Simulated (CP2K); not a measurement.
**C4H9 (SMILES [CH2]C(C)C): DFTB2**

Aim: the energy change on altering one bond length of C4H9 at DFTB2, from 2 runs. 

The results are computed with CP2K 2026.2.

1 further run of the same task is left out (set aside as unsound or not needed).

**1. Starting point**

C4H9: 13 atoms, total charge 0, spin state doublet. SMILES: `[CH2]C(C)C`. The coordinates come from a GFN2-xTB relaxation. This is one conformer, not always the lowest.

Bond lengths: C1–C2 1.475 Å, C2–C3 1.532 Å, C2–C4 1.532 Å, C1–H5 1.072 Å, C1–H6 1.072 Å, C2–H7 1.107 Å, C3–H8 1.087 Å, C3–H9 1.087 Å, C3–H10 1.088 Å, C4–H11 1.087 Å, C4–H12 1.088 Å, C4–H13 1.088 Å. Some angles: C1–C2–C3 111.4°, C1–C2–C4 111.4°, C3–C2–C4 110.9°, C1–C2–H7 108.9°, C3–C2–H7 107.0°, C4–C2–H7 107.0°, C2–C1–H5 120.7°, C2–C1–H6 120.7°, C2–C3–H8 110.1°, C2–C3–H9 110.6°.

**2. Energy and forces at DFTB2**

Contents of calc.inp:

```
&GLOBAL
    PROJECT calc
    RUN_TYPE ENERGY_FORCE
    PRINT_LEVEL MEDIUM
&END GLOBAL
&FORCE_EVAL
    METHOD QUICKSTEP
    &DFT
        CHARGE 0
        MULTIPLICITY 2
        LSD T
        &QS
            METHOD DFTB
            EPS_DEFAULT 1.0E-10
            &DFTB
                SELF_CONSISTENT T
                &PARAMETER
                    PARAM_FILE_PATH DFTB/scc
                    PARAM_FILE_NAME scc_parameter
                    UFF_FORCE_FIELD uff_table
                &END PARAMETER
            &END DFTB
        &END QS
        &POISSON
            PERIODIC NONE
            POISSON_SOLVER ANALYTIC
        &END POISSON
        &SCF
            SCF_GUESS ATOMIC
            EPS_SCF 1.0E-07
            MAX_SCF 80
            &DIAGONALIZATION
                ALGORITHM STANDARD
            &END DIAGONALIZATION
            &MIXING
                METHOD DIRECT_P_MIXING
                ALPHA 0.4
            &END MIXING
        &END SCF
        &PRINT
            &MOMENTS
                PERIODIC F
                REFERENCE COM
                MAX_MOMENT 1
            &END MOMENTS
            &MO ON
                ENERGIES T
                OCCUPATION_NUMBERS T
                NDIGITS 6
                &EACH
                    QS_SCF 0
                &END EACH
                ADD_LAST NUMERIC
            &END MO
            &HIRSHFELD OFF
            &END HIRSHFELD
        &END PRINT
    &END DFT
    &SUBSYS
        &CELL
            ABC [angstrom] 18.7 19.8 19.6
            PERIODIC NONE
        &END CELL
        &COORD
            C      8.551205    10.928725     9.140805
            C      9.652865    10.047735     9.572515
            C      9.841415    10.092215    11.092555
            C      9.441285     8.609005     9.090165
            H      8.015125    10.729265     8.234115
            H      8.311305    11.814905     9.694075
            H     10.596845    10.405585     9.118925
            H      8.948285     9.723205    11.591265
            H     10.026185    11.111095    11.424655
            H     10.684875     9.473215    11.390845
            H      9.333445     8.580695     8.008735
            H      8.541565     8.192475     9.537825
            H     10.287385     7.985095     9.369025
        &END COORD
    &END SUBSYS
    &PRINT
        &FORCES ON
        &END FORCES
    &END PRINT
&END FORCE_EVAL
```

Command:

```sh
OMP_NUM_THREADS=1 cp2k.psmp calc.inp > calc.out
```

The log of the run:

```text
CP2K| version string:                                       CP2K version 2026.2
[...]
 GLOBAL| Method name                                                        CP2K
[...]
 GLOBAL| Run type                                                   ENERGY_FORCE
[...]
                             - Atoms:                                         13
[...]
                             - Spherical basis functions:                     25
[...]
 Number of electrons:                                                         13
[...]
     1 P_Mix/Diag. 0.40E+00    0.0     1.98170278        64.9115100830  6.49E+01
[...]
    14 DIIS/Diag.  0.16E-07    0.0     0.00000005       -10.1806545218 -2.43E-13
  *** SCF run converged in    14 steps ***
[...]
 TB_DIPOLE| Moment [Debye]          0.32652082      -0.19245060       0.07729881
 TB_DIPOLE| Derivative [a.u.]       0.00000000       0.00000000       0.00000000
[...]
 ENERGY| Total FORCE_EVAL ( QS ) energy [hartree]            -10.180654521762341
 FORCES| Atomic forces [hartree/bohr]
 FORCES|   Atom     x               y               z               |f|
 FORCES|      1  8.49650899E-03 -7.81427826E-03  3.94150808E-03   1.21979136E-02
 FORCES|      2 -1.13132230E-02 -1.03569024E-02  1.00250743E-02   1.83236612E-02
 FORCES|      3 -1.60149450E-03 -5.40022442E-04 -1.41367941E-02   1.42374631E-02
 FORCES|      4  1.82322611E-03  1.33000725E-02  4.75126236E-03   1.42404556E-02
 FORCES|      5 -6.65440362E-03 -2.46159623E-03 -1.19561747E-02   1.39029010E-02
 FORCES|      6 -2.81734866E-03  1.17332622E-02  7.09411635E-03   1.39976206E-02
 FORCES|      7  1.15617828E-02  4.13411619E-03 -5.38396125E-03   1.34071913E-02
 FORCES|      8 -4.29840477E-03 -2.00468704E-03  3.99364014E-03   6.20033994E-03
 FORCES|      9  9.97674811E-04  5.56069622E-03  2.39223083E-03   6.13510113E-03
 FORCES|     10  4.53790935E-03 -3.34738367E-03  2.20374134E-03   6.05426086E-03
 FORCES|     11 -7.59638508E-04 -6.72482050E-04 -6.24369972E-03   6.32558843E-03
 FORCES|     12 -4.48365393E-03 -3.45688385E-03  1.85441851E-03   5.95752184E-03
 FORCES|     13  4.51106495E-03 -4.07391108E-03  1.46463780E-03   6.25232935E-03
[...]
```

Wall time 0.24 s (1 thread of Arm Neoverse V2, shared host).

**3. The distorted shape at the same level**

Contents of mol.inp:

```
&GLOBAL
    PROJECT_NAME mol
    RUN_TYPE ENERGY_FORCE
    PRINT_LEVEL MEDIUM
&END
&FORCE_EVAL
    METHOD QS
    &DFT
        CHARGE 0
        MULTIPLICITY 2
        UKS T
        &QS
            METHOD DFTB
            EPS_DEFAULT 1.0E-10
            &DFTB
                SELF_CONSISTENT T
                &PARAMETER
                    PARAM_FILE_PATH DFTB/scc
                    PARAM_FILE_NAME scc_parameter
                    UFF_FORCE_FIELD uff_table
                &END
            &END
        &END
        &POISSON
            PERIODIC NONE
            POISSON_SOLVER ANALYTIC
        &END
        &SCF
            SCF_GUESS ATOMIC
            EPS_SCF 1.0E-07
            MAX_SCF 80
            &DIAGONALIZATION
                ALGORITHM STANDARD
            &END
            &MIXING
                METHOD DIRECT_P_MIXING
                ALPHA 0.4
            &END
        &END
        &PRINT
            &MOMENTS
                PERIODIC F
                REFERENCE COM
                MAX_MOMENT 1
            &END
            &MO ON
                ENERGIES T
                OCCUPATION_NUMBERS T
                NDIGITS 6
                &EACH
                    QS_SCF 0
                &END
                ADD_LAST NUMERIC
            &END
            &HIRSHFELD OFF
            &END
        &END
    &END
    &SUBSYS
        &CELL
            ABC [angstrom] 18.7 19.8 19.9
            PERIODIC NONE
        &END
        &COORD
            C      8.532350    10.928725     9.138802
            C      9.634010    10.047735     9.570512
            C      9.860270    10.101111    11.394558
            C      9.422430     8.609005     9.088162
            H      7.996270    10.729265     8.232112
            H      8.292450    11.814905     9.692072
            H     10.577990    10.405585     9.116922
            H      8.967140     9.732101    11.893268
            H     10.045040    11.119991    11.726658
            H     10.703730     9.482111    11.692848
            H      9.314590     8.580695     8.006732
            H      8.522710     8.192475     9.535822
            H     10.268530     7.985095     9.367022
        &END
    &END
    &PRINT
        &FORCES ON
        &END
    &END
&END
```

Command:

```sh
OMP_NUM_THREADS=1 cp2k.psmp mol.inp > mol.out
```

The log of the run:

```text
CP2K| version string:                                       CP2K version 2026.2
[...]
 GLOBAL| Method name                                                        CP2K
[...]
 GLOBAL| Run type                                                   ENERGY_FORCE
[...]
                             - Atoms:                                         13
[...]
                             - Spherical basis functions:                     25
[...]
 Number of electrons:                                                         13
[...]
     1 P_Mix/Diag. 0.40E+00    0.0     1.98760178        62.7432651063  6.27E+01
[...]
    14 DIIS/Diag.  0.73E-07    0.0     0.00000008       -10.1479696440 -3.00E-13
  *** SCF run converged in    14 steps ***
[...]
 TB_DIPOLE| Moment [Debye]          0.26256184      -0.21034994      -0.14224752
 TB_DIPOLE| Derivative [a.u.]       0.00000000       0.00000000       0.00000000
[...]
 ENERGY| Total FORCE_EVAL ( QS ) energy [hartree]            -10.147969643972356
 FORCES| Atomic forces [hartree/bohr]
 FORCES|   Atom     x               y               z               |f|
 FORCES|      1  1.71062469E-02 -1.19535050E-02  1.53272727E-02   2.58927645E-02
 FORCES|      2 -1.28671544E-02 -7.43594247E-03  4.85519766E-02   5.07754993E-02
 FORCES|      3 -8.18743122E-03 -2.24341361E-03 -6.38063786E-02   6.43686328E-02
 FORCES|      4  3.25999970E-03  1.60743422E-02  1.41862333E-02   2.16855088E-02
 FORCES|      5 -7.67585424E-03 -4.35015274E-03 -1.09768537E-02   1.40831064E-02
 FORCES|      6 -2.39678158E-03  1.28339041E-02  6.01157404E-03   1.43733322E-02
 FORCES|      7  1.25283413E-02  4.78509703E-03  4.63791152E-03   1.41903740E-02
 FORCES|      8 -5.51761384E-03 -2.24630704E-03 -2.37097603E-03   6.41182386E-03
 FORCES|      9  3.16548246E-04  5.77323447E-03 -3.74659359E-03   6.88965911E-03
 FORCES|     10  4.06617188E-03 -3.72913571E-03 -3.93043037E-03   6.77410435E-03
 FORCES|     11 -5.21621457E-04  6.29134841E-04 -6.52107516E-03   6.57208649E-03
 FORCES|     12 -4.56249332E-03 -3.77279325E-03  1.48227389E-03   6.10306890E-03
 FORCES|     13  4.45164200E-03 -4.36446281E-03  1.15506547E-03   6.34033346E-03
[...]
```

Run time: 0.22 s. Hardware: 1 thread of Arm Neoverse V2, shared host.

**4. Summary of results**

Level: DFTB2.

| quantity | value |
| --- | --- |
| first shape: total energy | -10.18065 Eh |
| first shape: dipole moment (from atomic charges alone) | 0.39 D |
| first shape: HOMO energy (highest over α and β) | -3.94 eV |
| first shape: largest force on an atom | 0.942 eV/Å |
| distorted shape: total energy | -10.14797 Eh |
| distorted shape: dipole moment (from atomic charges alone) | 0.37 D |
| distorted shape: HOMO energy (highest over α and β) | -4.00 eV |
| distorted shape: largest force on an atom | 3.310 eV/Å |
| energy change with the C2–C3 bond stretched from 1.532 to 1.839 Å | 0.889 eV |

With the C2–C3 bond stretched from 1.532 to 1.839 Å the energy rises by 0.89 eV (85.8 kJ/mol). The first shape isn't relaxed at this level, so the change isn't measured from a minimum. The largest force (first shape) is 0.94 eV/Å: the shape isn't a stationary point for this species at this level. The dipole (first shape) comes from point charges on the atoms alone, without atomic dipoles, so it is partial. The dipole (distorted shape) comes from point charges on the atoms alone, without atomic dipoles, so it is partial.
